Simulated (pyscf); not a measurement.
1,1-elimination: `[CH3][CH2][InH2]` → `[CH3][CH3]` + `[InH]` [singlet]

Gas phase, singlet surface, charge 0. Bonds broken: C2–In3, In3–H9. Bonds formed: C2–H9. Optimised with ωB97X-D3(BJ)/def2-SVP in PySCF. Correlated levels are frozen-core, on RHF or UHF. ΔMP2 is the change of the MP2 total energy from the triple- to the quadruple-zeta basis.

Transition state (Å):

```xyz
10

C     -0.0711    -0.0730     0.2641
C      0.1189     0.8978    -0.8644
In    -1.4885     2.2479     0.4587
H      0.8624    -0.5279     0.6325
H     -0.7937    -0.8679     0.0264
H     -0.4778     0.4041     1.2306
H      1.1533     1.2128    -1.0399
H     -0.3909     0.6494    -1.8022
H      0.1179     2.6219     0.0621
H     -2.8855     1.5226    -0.2076
```

One imaginary mode, 1081i cm⁻¹; descent along it reached the two sides named, in the forms told below.

| bond | change | reactant side (Å) | saddle | product side |
|---|---|---|---|---|
| C2–In3 | breaks | 2.165 | 2.481 | 3.4 |
| In3–H9 | breaks | 1.734 | 1.696 | 2.7 |
| C2–H9 | forms | 3.4 | 1.957 | 1.106 |

Electronic energies relative to the reactant's lowest minimum found (kcal/mol):

```tsv
level	barrier	reaction energy	reverse barrier
ωB97X-D3(BJ)/def2-TZVP	58.7	-4.9	63.6
PBE/def2-TZVP	43.1	-12.5	55.6
r²SCAN/def2-TZVP	46.1	-8.9	54.9
B3LYP-D3(BJ)/def2-TZVP	49.1	-14.5	63.6
PBE0-D3(BJ)/def2-TZVP	50.1	-9.4	59.5
M06-2X/def2-TZVP	53.9	-11.1	64.9
ωB97M-D3(BJ)/def2-TZVP	55.6	-10.6	66.2
HF/def2-TZVP	73.6	-17.8	91.4
MP2/def2-QZVPP	47.7	-8.6	56.3
CCSD/def2-TZVPP	55.6	-11.1	66.6
CCSD(T)/def2-TZVPP	51.2	-9.5	60.7
CCSD(T)/def2-TZVPP + ΔMP2(QZVPP)	50.0	-9.4	59.4
```

With CCSD(T)/def2-TZVPP + ΔMP2(QZVPP) energies and thermal terms (ideal gas, 1 atm, RRHO with modes under 100 cm⁻¹ raised to 100, one conformer, R ln 2 for chiral ones without a mode under 150 cm⁻¹), in kcal/mol:

```
T (K)   ΔH‡   ΔG‡     ΔH     ΔG
-----  ----  ----  -----  -----
298    48.6  49.1   -7.6  -15.5
600    48.2  49.7   -8.7  -23.2
900    47.7  50.6   -9.9  -30.2
1200   47.2  51.6  -11.1  -36.8
```

On the product side the descent ends in a complex (not fully relaxed), 4.2 kcal/mol under the separated species and 67.8 kcal/mol under the saddle at ωB97X-D3(BJ)/def2-TZVP. H₃C–CH₂–InH₂ lies 8.3 kcal/mol over its isomer H₃C–InH–CH₃ (electronic energy, ωB97M-D3(BJ)/def2-TZVP). One saddle was located; it need not be the lowest between these sides. The CCSD(T) − MP2 part came from the unnamed code, without density fitting, on the same reference. The frozen core leaves the outer d or s,p core shells of the metals and heavy elements correlated in the MP2 and CC values, and def2-TZVPP describes them poorly, which can shift differences by a few kcal/mol. Elements past Kr carry the def2 core potentials, without spin-orbit coupling.
